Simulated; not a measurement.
Program: an electronic-structure code.

input.yaml

```yaml
crystal:
  periodic: [false, false, false]
  atoms:
    - { symbol: Si, position_ang: [0.164344, -0.005612, 0.230696] }
    - { symbol: H, position_ang: [0.047587, -0.047247, 1.709452] }
    - { symbol: O, position_ang: [1.738182, -0.135764, -0.232864] }
    - { symbol: C, position_ang: [2.630644, -1.172351, 0.028378] }
    - { symbol: H, position_ang: [2.290168, -2.115498, -0.408564] }
    - { symbol: H, position_ang: [3.595795, -0.922849, -0.409255] }
    - { symbol: H, position_ang: [2.770638, -1.322188, 1.102813] }
    - { symbol: H, position_ang: [-0.345375, 1.280404, -0.278435] }
    - { symbol: H, position_ang: [-0.641183, -1.122196, -0.32282] }
basis:
  gaussian: { orbitals: def2-SVP }
hamiltonian:
  xc: hf
neb:
  order_check: false
  images: 5
  f_tol: 0.05
  max_iterations: 8
  final_atoms:
    - { symbol: Si, position_ang: [0.164344, -0.005612, 0.230696] }
    - { symbol: H, position_ang: [0.047587, -0.047247, 1.709452] }
    - { symbol: O, position_ang: [1.738182, -0.135764, -0.232864] }
    - { symbol: C, position_ang: [2.630644, -1.172351, 0.028378] }
    - { symbol: H, position_ang: [2.290168, -2.115498, -0.408564] }
    - { symbol: H, position_ang: [3.595795, -0.922849, -0.409255] }
    - { symbol: H, position_ang: [2.770638, -1.322188, 1.102813] }
    - { symbol: H, position_ang: [-0.345375, 1.280404, -0.278435] }
    - { symbol: H, position_ang: [-0.641183, -1.122196, -0.32282] }
  initial_path: idpp
```

Command:

```bash
$ dft run input.yaml --threads 1 --pin off --max-ram 2048MiB --backend cpu --events-out ev --progress --plain --runs-dir out
```

Does this input run?

The input was rejected before any iteration.

```
Error: invalid value for `neb.final_atoms`: is identical to crystal.atoms — the two endpoints must differ for a path to exist
```

Cost: the run behind this (9 atoms in its input) lasted 0.02 s of wall time on one thread of Arm Neoverse V1. The host was shared, so the time is rough. The program was a development build.
